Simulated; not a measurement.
Input file for the program: U-PBE/def2-TZVPP on Na2, a point of a bond scan (R = 8.250 Å).

Input:
```yaml
crystal:
  periodic: [false, false, false]
  atoms:
    - {symbol: Na, position_ang: [-0.00000000, -0.00000000, -1.52777963]}
    - {symbol: Na, position_ang: [0.00000000, 0.00000000, 6.72223037]}
basis:
  gaussian:
    orbitals: def2-TZVPP
hamiltonian:
  xc: {name: PBE}
magnetization: {spin_polarized: true, initial_magnetization: 0}
```

Program output:

```
WARN dft: RAYON_NUM_THREADS=2 ignored (pool sized by the plan → 2); use --threads N
Functional definition: PBE
integrals: 0.01 GiB planned
554 factors; their error is unknown
mean field: 0.16 GiB planned
mean field evaluation 1: about -8824.8218 eV, gradient 3.7e0 eV
mean field evaluation 2: about -8824.8284 eV, gradient 3.2e0 eV
mean field evaluation 4: about -8823.2789 eV, gradient 5.2e0 eV
mean field evaluation 8: about -8824.8491 eV, gradient 2.2e-1 eV
mean field evaluation 16: about -8824.9041 eV, gradient 4.0e-1 eV
mean field evaluation 32: about -8824.7911 eV, gradient 1.9e-1 eV
mean field evaluation 64: about -8825.2217 eV, gradient 1.1e-5 eV
mean field -8825.22165899 eV, -324.3209140180 hartree, gradient 1.1e-5 eV, S^2 0.998893; 8 other end points of the search recorded, 0 dependent functions left out
reference -8825.22172328 eV, -324.3209163806 hartree; 11, 11 occupied and 53, 53 virtual orbitals, 554 factors
Total energy: -8825.22172328 eV, -324.3209163806 hartree
```

Self-consistency was reached. Its determinant has ⟨S²⟩ = 1.00, a mixture of spin states.

Cost: around 5 core-seconds (rough).
